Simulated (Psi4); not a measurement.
**C3H5F (SMILES C=CCF) at M06-2X/def2-SVP**

What is the vertical singlet–triplet gap of C3H5F at M06-2X/def2-SVP? 

Program for the calculation: Psi4 1.11.

2 further runs of the same task are left out: 2 set aside as unsound or not needed.

## Step 1: The structure to begin with

The species is C3H5F (9 atoms), meant as a singlet with charge 0. SMILES: `C=CCF`. Geometry: relaxed at PBE0-D4/def2-TZVP. This is one conformer, not always the lowest.

Bond lengths: C1–C2 1.324 Å, C2–C3 1.486 Å, C3–F4 1.387 Å, C1–H5 1.084 Å, C1–H6 1.086 Å, C2–H7 1.087 Å, C3–H8 1.096 Å, C3–H9 1.094 Å. Some angles: C1–C2–C3 123.6°, C2–C3–F4 110.3°, C1–C2–H7 120.6°, C3–C2–H7 115.9°, C2–C1–H5 121.7°, C2–C1–H6 121.3°, C2–C3–H8 111.1°, C2–C3–H9 111.2°, F4–C3–H8 106.9°, F4–C3–H9 108.2°.

## Step 2: Energy and forces at M06-2X/def2-SVP

Contents of run.py:

```python
import psi4

psi4.set_memory('1600 MB')
psi4.set_num_threads(1)
psi4.core.set_output_file('c3h5f.out', False)

m = psi4.geometry("""
C     -1.09226170     2.12121757    -1.14895348
C      0.66612846     0.40704701    -0.66782921
C      0.37889009    -1.61155844     1.26328191
F      0.81352710    -3.96502335     0.19331898
H     -0.79840929     3.60786512    -2.52599691
H     -2.89449351     2.10515490    -0.16837460
H      2.45626602     0.43595982    -1.67524221
H      1.75706735    -1.38101185     2.79150343
H     -1.52463104    -1.61061358     2.06868319
units au
symmetry c1
""")

psi4.set_options({
    'basis': 'def2-SVP',
    'puream': True,
    'e_convergence': 1e-09,
    'd_convergence': 1e-08,
    'scf_type': 'pk',
    'dft_radial_points': 99,
    'dft_spherical_points': 590,
})

e, wfn = psi4.gradient('M06-2X', molecule=m, return_wfn=True)
psi4.oeprop(wfn, 'MAYER_INDICES', 'QUADRUPOLE', 'WIBERG_LOWDIN_INDICES', title='M06-2X')
print('gradient / Eh bohr^-1')
print(e.np.round(6))
print(f'energy = {wfn.energy():.10f} Eh')
```

Run with:

```sh
$ python run.py
```

c3h5f.out, cut to the lines that bear on the results:

```text
[...]
  Running in c1 symmetry.
[...]
  Nuclear repulsion =  114.580608380919870
[...]
  Multiplicity = 1
[...]
  Nalpha       = 16
  Nbeta        = 16
[...]
    Number of basis functions: 81
[...]
   @RKS iter   1:  -216.73786299119155   -4.21095e-01   6.01049e-03 DIIS/ADIIS
[...]
   @RKS iter  12:  -216.87053241532462   -8.81073e-13   1.15034e-09 DIIS
[...]
    Orbital Energies [Eh]
    ---------------------
    Doubly Occupied:
       1A    -25.216745     2A    -10.626454     3A    -10.563061
       4A    -10.561804     5A     -1.297525     6A     -0.890925
       7A     -0.772491     8A     -0.652832     9A     -0.582889
      10A     -0.567767    11A     -0.549716    12A     -0.505027
      13A     -0.461142    14A     -0.416559    15A     -0.404191
      16A     -0.338930
[...]
  @RKS Final Energy:  -216.87053241532462
   => Energetics <=
    Nuclear Repulsion Energy =            114.5806083809198697
    One-Electron Energy =                -522.8344531511000923
    Two-Electron Energy =                 205.0891476156031104
    DFT Exchange-Correlation Energy =     -13.7058352607475449
    Empirical Dispersion Energy =           0.0000000000000000
    VV10 Nonlocal Energy =                  0.0000000000000000
    Total Energy =                       -216.8705324153246181
[...]
  -Total Gradient:
     Atom            X                  Y                   Z
    ------   -----------------  -----------------  -----------------
       1        0.001782563070    -0.002451250119     0.000662212297
       2       -0.001446429494     0.001801231342    -0.000910624101
       3       -0.001999078187     0.013012472716     0.004069512158
       4        0.000649686959    -0.006487564103    -0.002139089659
       5       -0.000944907607    -0.003892000539     0.003955798039
       6        0.004857813894     0.000238489831    -0.002887514943
       7       -0.004652829944     0.000125063634     0.002690435429
       8       -0.002558419387    -0.001464339518    -0.003326558262
       9        0.004308853337    -0.000944535940    -0.002110040649
[...]
 Multipole Moments:
 ------------------------------------------------------------------------------------
     Multipole            Electronic (a.u.)      Nuclear  (a.u.)        Total (a.u.)
 ------------------------------------------------------------------------------------
 L = 1.  Multiply by 2.5417464519 to convert [e a0] to [Debye]
 Dipole X            :          1.2566568           -1.3622171           -0.1055603
 Dipole Y            :         -4.8731088            5.5635043            0.6903955
 Dipole Z            :          0.0250629            0.2285317            0.2535946
 Magnitude           :                                                    0.7430338
 L = 2.  Multiply by 1.3450342976 to convert [e a0^2] to [Debye ang]
 Quadrupole XX       :        -52.7462572           36.0191087          -16.7271485
 Quadrupole XY       :         47.9325452          -47.9835653           -0.0510201
[...]
```

Standard output:

```text
gradient / Eh bohr^-1
[[ 0.001783 -0.002451  0.000662]
 [-0.001446  0.001801 -0.000911]
 [-0.001999  0.013012  0.00407 ]
 [ 0.00065  -0.006488 -0.002139]
 [-0.000945 -0.003892  0.003956]
 [ 0.004858  0.000238 -0.002888]
 [-0.004653  0.000125  0.00269 ]
 [-0.002558 -0.001464 -0.003327]
 [ 0.004309 -0.000945 -0.00211 ]]
energy = -216.8705324153 Eh
```

It took 35 s on 1 thread of AMD EPYC 9R14 (Zen 4), shared host; peak memory 0.95 GiB.

## Step 3: The triplet: a single-point energy at UM06-2X/def2-SVP

Contents of calc.in:

```
memory 1600 mb

molecule {
  0 3
  C     -1.09226170     2.12121757    -1.14895348
  C      0.66612846     0.40704701    -0.66782921
  C      0.37889009    -1.61155844     1.26328191
  F      0.81352710    -3.96502335     0.19331898
  H     -0.79840929     3.60786512    -2.52599691
  H     -2.89449351     2.10515490    -0.16837460
  H      2.45626602     0.43595982    -1.67524221
  H      1.75706735    -1.38101185     2.79150343
  H     -1.52463104    -1.61061358     2.06868319
  units au
  symmetry c1
  no_reorient
  no_com
}

set reference uks
set puream true
set e_convergence 1e-09
set d_convergence 1e-08
set scf_type pk
set dft_radial_points 99
set dft_spherical_points 590
set maxiter 200

E, wfn = energy('m06-2x/def2-SVP', return_wfn=True)
```

Run with:

```sh
$ psi4 calc.in calc.out -n 1
```

calc.out, cut to the lines that bear on the results:

```text
[...]
  Running in c1 symmetry.
[...]
  Nuclear repulsion =  114.580608380919884
[...]
  Multiplicity = 3
[...]
  Nalpha       = 17
  Nbeta        = 15
[...]
    Number of basis functions: 81
[...]
   @UKS iter   1:  -216.41913111633170   -1.02364e-01   7.54747e-03 ADIIS/DIIS
[...]
   @UKS iter  16:  -216.70077814148038   -2.87059e-12   3.24659e-09 DIIS
[...]
   @S^2 Observed:                2.008483501E+00
[...]
    Orbital Energies [Eh]
    ---------------------
    Alpha Occupied:
       1A    -25.212293     2A    -10.624623     3A    -10.561338
       4A    -10.560360     5A     -1.295306     6A     -0.920069
       7A     -0.783411     8A     -0.663198     9A     -0.589576
      10A     -0.571876    11A     -0.556140    12A     -0.516560
      13A     -0.466833    14A     -0.429281    15A     -0.406815
      16A     -0.397117    17A     -0.166638
    Alpha Virtual:
      18A      0.115807    19A      0.122330    20A      0.143119
      21A      0.180940    22A      0.188083    23A      0.209278
      24A      0.297678    25A      0.377828    26A      0.422645
[...]
  @UKS Final Energy:  -216.70077814148038
   => Energetics <=
    Nuclear Repulsion Energy =            114.5806083809198839
    One-Electron Energy =                -522.6107511338962013
    Two-Electron Energy =                 205.0427280466685431
    DFT Exchange-Correlation Energy =     -13.7133634351726279
    Empirical Dispersion Energy =           0.0000000000000000
    VV10 Nonlocal Energy =                  0.0000000000000000
    Total Energy =                       -216.7007781414803844
[...]
 Multipole Moments:
 ------------------------------------------------------------------------------------
     Multipole            Electronic (a.u.)      Nuclear  (a.u.)        Total (a.u.)
 ------------------------------------------------------------------------------------
 L = 1.  Multiply by 2.5417464519 to convert [e a0] to [Debye]
 Dipole X            :         -6.1244126            6.0340845           -0.0903281
 Dipole Y            :         27.7435410          -27.0276189            0.7159221
 Dipole Z            :          1.3242539           -1.0905610            0.2336929
 Magnitude           :                                                    0.7584958
[...]
```

It took 64 s on 1 thread of AMD EPYC 9R14 (Zen 4), shared host; peak memory 0.96 GiB.

## Step 4: Summary of results

At M06-2X/def2-SVP:

```
                                        quantity          value
                           singlet: total energy  -216.87053 Eh
                          singlet: dipole moment         1.89 D
                            singlet: HOMO energy       -9.22 eV
                            singlet: LUMO energy        0.97 eV
                          singlet: HOMO–LUMO gap       10.20 eV
               singlet: largest force on an atom     0.709 eV/Å
                           triplet: total energy  -216.70078 Eh
                          triplet: dipole moment         1.93 D
     triplet: HOMO energy (highest over α and β)       -4.53 eV
      triplet: LUMO energy (lowest over α and β)       -3.24 eV
                                   triplet: ⟨S²⟩          2.008
vertical energy of the triplet above the singlet       4.619 eV
```

What this shows: At this shape the triplet lies 4.62 eV (446 kJ/mol) above the singlet. The largest force (singlet) is 0.71 eV/Å: the shape isn't a stationary point for this species at this level.
